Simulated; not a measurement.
# C3H5N2 (charge +1): harmonic frequencies at the relaxed geometry from a Python script

At which frequencies does C3H5N2 (charge +1) vibrate? Aim: harmonic frequencies at the relaxed geometry, for C3H5N2 (charge +1), run from a script.

Program: an electronic-structure code through its Python package. Level of theory: Hartree-Fock/6-31G*. These are calculated values, not measurements.

### Step 1. Starting point

Bond lengths: C1–C2 1.366 Å, C2–N3 1.379 Å, N3–C4 1.337 Å, C1–N5 1.379 Å, C4–N5 1.337 Å, C1–H6 1.076 Å, C2–H7 1.076 Å, N3–H8 1.018 Å, C4–H9 1.084 Å, N5–H10 1.018 Å. Angles (14 of 15 angles, heavy atoms first): C1–C2–N3 106.3°, C2–C1–N5 106.3°, C2–N3–C4 110.5°, N3–C4–N5 106.3°, C1–N5–C4 110.5°, C1–C2–H7 134.7°, N3–C2–H7 119.0°, C2–C1–H6 134.7°, N5–C1–H6 119.0°, C2–N3–H8 125.3°, C4–N3–H8 124.2°, N3–C4–H9 126.8°, N5–C4–H9 126.8°, C1–N5–H10 125.3°.

The script holds or builds the structure itself.

### Step 2. The script

run_freq.py reads:

```python
"""Vibrations and zero-point energy of C3H5N2(+)."""

import itertools
import warnings

import dft as az
from ase import Atoms
from ase.data import atomic_numbers, covalent_radii
import numpy as np


def main() -> None:
    warnings.simplefilter("ignore", az.DeckWarning)

    atoms = Atoms(["C", "C", "N", "C", "N", "H", "H", "H", "H", "H"], positions=[
        [0.0739, -1.1772, 0.1664],
        [-1.0764, -0.4966, -0.1169],
        [-0.7222, 0.8309, -0.2307],
        [0.5901, 0.9852, -0.0292],
        [1.0792, -0.2349, 0.213],
        [0.318, -2.2103, 0.3428],
        [-2.1065, -0.7758, -0.2543],
        [-1.3631, 1.5946, -0.4388],
        [1.1469, 1.9149, -0.0567],
        [2.0602, -0.4308, 0.4043],
    ])
    system = az.Crystal.molecule_from_ase(atoms)

    model = (
        system.calculation()
        .basis(gaussian="6-31G*")
        .functional("hf")
        .charge(1)
    )
    symbols = [site.symbol for site in system.cartesian_sites]
    start = np.array([site.position_ang for site in system.cartesian_sites], dtype=float)
    data = model.relax(force_tolerance=0.003, max_steps=100).run(threads=1, backend="cpu").report
    end = np.array(data["positions_ang"])

    # pairs closer than 1.2 times the sum of covalent radii, before or after
    radius = [covalent_radii[atomic_numbers[s]] for s in symbols]
    span = lambda where, i, j: np.linalg.norm(where[i] - where[j])
    bonded = [(i, j) for i, j in itertools.combinations(range(len(symbols)), 2) if min(span(start, i, j), span(end, i, j)) < 1.2 * (radius[i] + radius[j])]
    print("pair        before    after (A)")
    for i, j in bonded:
        print(f"{symbols[i]}{i}-{symbols[j]}{j}".ljust(10), f"{span(start, i, j):8.4f} {span(end, i, j):8.4f}")

    # same settings at the minimum
    minimum = az.Crystal.molecule()
    for symbol, place in zip(symbols, end):
        minimum = minimum.atom(symbol, place.tolist())
    vibrating = minimum.calculation()
    vibrating = vibrating.basis(gaussian="6-31G*")
    vibrating = vibrating.functional("hf")
    vibrating = vibrating.charge(1)
    vibrating = vibrating.phonons(temperatures=(100, 500, 100))
    vib = vibrating.run(threads=1, backend="cpu").report["vibrations"]
    sums = vib["harmonic_sums"]
    modes = [m["omega_inv_cm"] for m in sums["modes_at_gamma"] if m["rigid_motion"] == "no"]
    for number, w in enumerate(modes, start=1):
        print(f"mode {number:2d} {w:9.1f} 1/cm {w / 8065.544 * 1000:8.2f} meV")
    print("imaginary modes:", sum(w < 0 for w in modes), " zero-point energy:", round(sums["zero_point_energy_ev"], 4), "eV")
    print("T (K)   F_vib (eV)   S_vib (meV/K)   C_vib (meV/K)")
    for row in zip(sums["temperatures_k"], sums["vibrational_free_energy_ev"], vib["entropy_ev_per_k"], vib["heat_capacity_ev_per_k"]):
        print(f"{row[0]:6.1f} {row[1]:11.4f} {1000 * row[2]:13.4f} {1000 * row[3]:15.4f}")


if __name__ == "__main__":
    main()
```

### Step 3. The input behind the calls

The engine receives this input (first run):

```yaml
crystal:
  periodic: [false, false, false]
  atoms:
    - { symbol: C, position_ang: [0.0739, -1.1772, 0.1664] }
    - { symbol: C, position_ang: [-1.0764, -0.4966, -0.1169] }
    - { symbol: "N", position_ang: [-0.7222, 0.8309, -0.2307] }
    - { symbol: C, position_ang: [0.5901, 0.9852, -0.0292] }
    - { symbol: "N", position_ang: [1.0792, -0.2349, 0.213] }
    - { symbol: H, position_ang: [0.318, -2.2103, 0.3428] }
    - { symbol: H, position_ang: [-2.1065, -0.7758, -0.2543] }
    - { symbol: H, position_ang: [-1.3631, 1.5946, -0.4388] }
    - { symbol: H, position_ang: [1.1469, 1.9149, -0.0567] }
    - { symbol: H, position_ang: [2.0602, -0.4308, 0.4043] }
basis:
  gaussian:
    orbitals: "6-31G*"
hamiltonian:
  xc: hf
total_charge: 1.0
relax:
  f_tol: 0.003
  max_steps: 100
```

### Step 4. The run

On the command line:

```
> python run_freq.py
```

The log of the run:

```text
pair        before    after (A)
C0-C1        1.3663   1.3399
C0-N4        1.3787   1.3815
C0-H5        1.0761   1.0675
C1-N2        1.3786   1.3815
C1-H6        1.0761   1.0675
N2-C3        1.3366   1.3130
N2-H7        1.0185   0.9997
C3-N4        1.3366   1.3130
C3-H8        1.0840   1.0693
N4-H9        1.0185   0.9997
mode  1     670.9 1/cm    83.19 meV
mode  2     673.7 1/cm    83.53 meV
mode  3     749.2 1/cm    92.89 meV
mode  4     798.4 1/cm    98.98 meV
mode  5     862.9 1/cm   106.99 meV
mode  6     990.5 1/cm   122.80 meV
mode  7    1009.8 1/cm   125.20 meV
mode  8    1017.2 1/cm   126.12 meV
mode  9    1041.7 1/cm   129.16 meV
mode 10    1138.3 1/cm   141.14 meV
mode 11    1173.7 1/cm   145.52 meV
mode 12    1225.4 1/cm   151.93 meV
mode 13    1293.4 1/cm   160.37 meV
mode 14    1329.1 1/cm   164.79 meV
mode 15    1449.7 1/cm   179.74 meV
mode 16    1595.1 1/cm   197.77 meV
mode 17    1631.3 1/cm   202.25 meV
mode 18    1715.8 1/cm   212.74 meV
mode 19    1794.2 1/cm   222.45 meV
mode 20    3487.9 1/cm   432.44 meV
mode 21    3488.1 1/cm   432.47 meV
mode 22    3507.3 1/cm   434.85 meV
mode 23    3847.6 1/cm   477.04 meV
mode 24    3855.3 1/cm   478.00 meV
imaginary modes: 0  zero-point energy: 2.5012 eV
T (K)   F_vib (eV)   S_vib (meV/K)   C_vib (meV/K)
 100.0      2.5012        0.0002          0.0014
 200.0      2.5007        0.0164          0.0781
 300.0      2.4961        0.0834          0.2798
 400.0      2.4824        0.1963          0.5159
 500.0      2.4560        0.3351          0.7297
```

Run time: 1.8 min. Hardware: 1 thread of Arm Neoverse V1, shared host; peak memory 0.23 GiB.

### Step 5. What changed from run to run

The engine's inputs for the other runs:

Run 2, against run 1:

```diff
@@ -4,10 +4,10 @@
-    - { symbol: C, position_ang: [0.0739, -1.1772, 0.1664] }
-    - { symbol: C, position_ang: [-1.0764, -0.4966, -0.1169] }
-    - { symbol: "N", position_ang: [-0.7222, 0.8309, -0.2307] }
-    - { symbol: C, position_ang: [0.5901, 0.9852, -0.0292] }
-    - { symbol: "N", position_ang: [1.0792, -0.2349, 0.213] }
-    - { symbol: H, position_ang: [0.318, -2.2103, 0.3428] }
-    - { symbol: H, position_ang: [-2.1065, -0.7758, -0.2543] }
-    - { symbol: H, position_ang: [-1.3631, 1.5946, -0.4388] }
-    - { symbol: H, position_ang: [1.1469, 1.9149, -0.0567] }
-    - { symbol: H, position_ang: [2.0602, -0.4308, 0.4043] }
+    - { symbol: C, position_ang: [0.07004010230954612, -1.1585546793806527, 0.16333494054857936] }
+    - { symbol: C, position_ang: [-1.0580773698618235, -0.49110025098194154, -0.11449160764224145] }
+    - { symbol: "N", position_ang: [-0.7077183439799256, 0.8403227440995192, -0.2294503646475172] }
+    - { symbol: C, position_ang: [0.5830466160997873, 0.973432447843532, -0.028848741897221673] }
+    - { symbol: "N", position_ang: [1.0806233143770978, -0.21775496187596827, 0.21099166785424045] }
+    - { symbol: H, position_ang: [0.25157442334409774, -2.197294343438639, 0.32984966412230055] }
+    - { symbol: H, position_ang: [-2.0633472938577384, -0.8276637841701786, -0.24026643364014807] }
+    - { symbol: H, position_ang: [-1.3328892845825548, 1.5932143647026016, -0.4335179178736368] }
+    - { symbol: H, position_ang: [1.1322959971523727, 1.8904567175722415, -0.05600907243770189] }
+    - { symbol: H, position_ang: [2.044551838999141, -0.4050582543705139, 0.39830786561334663] }
@@ -20,3 +20,5 @@
-relax:
-  f_tol: 0.003
-  max_steps: 100
+phonons:
+  temperatures:
+    t_min: 100.0
+    t_max: 500.0
+    t_step: 100.0
```

### Step 6. What each run gave

From the records of these 2 runs:

```
run  kind of run  energy from run 2 (eV)  SCF cycles in all  CPU time (s)
  1   relaxation                  0.0000                 58            15
  2      phonons                  0.0000                371            94
```

### Step 7. Path of the relaxation of run 1

The steps of the relaxation:

| step | energy from step 1 (eV) | largest force component (eV/Å) |
| --- | --- | --- |
| 1 | 0.0000 | 1.1982 |
| 2 | -0.0923 | 0.5390 |
| 3 | -0.1046 | 0.0636 |
| 4 | -0.1053 | 0.0416 |
| 5 | -0.1054 | 0.0101 |
| 6 | -0.1054 | 0.0030 |
| 7 | -0.1054 | 0.0001 |

Step 1 is the start.

Before: Bond lengths: C1–C2 1.366 Å, C2–N3 1.379 Å, N3–C4 1.337 Å, C1–N5 1.379 Å, C4–N5 1.337 Å, C1–H6 1.076 Å, C2–H7 1.076 Å, N3–H8 1.018 Å, C4–H9 1.084 Å, N5–H10 1.018 Å. Angles (14 of 15 angles, heavy atoms first): C1–C2–N3 106.3°, C2–C1–N5 106.3°, C2–N3–C4 110.5°, N3–C4–N5 106.3°, C1–N5–C4 110.5°, C1–C2–H7 134.7°, N3–C2–H7 119.0°, C2–C1–H6 134.7°, N5–C1–H6 119.0°, C2–N3–H8 125.3°, C4–N3–H8 124.2°, N3–C4–H9 126.8°, N5–C4–H9 126.8°, C1–N5–H10 125.3°.

After: Bond lengths: C1–C2 1.340 Å, C2–N3 1.382 Å, N3–C4 1.313 Å, C1–N5 1.382 Å, C4–N5 1.313 Å, C1–H6 1.068 Å, C2–H7 1.068 Å, N3–H8 1.000 Å, C4–H9 1.069 Å, N5–H10 1.000 Å. Angles (14 of 15 angles, heavy atoms first): C1–C2–N3 106.5°, C2–C1–N5 106.5°, C2–N3–C4 109.5°, N3–C4–N5 108.0°, C1–N5–C4 109.5°, C1–C2–H7 131.3°, N3–C2–H7 122.2°, C2–C1–H6 131.3°, N5–C1–H6 122.2°, C2–N3–H8 125.7°, C4–N3–H8 124.7°, N3–C4–H9 126.0°, N5–C4–H9 126.0°, C1–N5–H10 125.7°.

### Step 8. Vibrations

Frequencies (cm⁻¹; negative: imaginary): 671, 674, 749, 798, 863, 990, 1010, 1017, 1042, 1138, 1174, 1225, 1293, 1329, 1450, 1595, 1631, 1716, 1794, 3488, 3488, 3507, 3848, 3855.

### Step 9. What came out

| quantity | value |
| --- | --- |
| runs compared | 2 |
| moves of the relaxation of run 1 | 6 |
| energy gained in run 1 | 0.105 eV |
| last largest force component of run 1 | 0.0001 eV/Å |
| highest frequency | 3855 cm⁻¹ |
| imaginary modes | 0 |
| zero-point energy | 2.501 eV |

What this shows: In CPU time, run 2 (phonons) cost about 6.4 times as much as run 1 (relaxation). Run 1: The relaxation took 6 moves; the largest shift is 0.069 Å. All frequencies are real, so the geometry is a minimum. The values are harmonic; measured fundamentals also hold anharmonic shifts, mostly downward for stretches. The frequencies are harmonic and unscaled, in a modest basis.
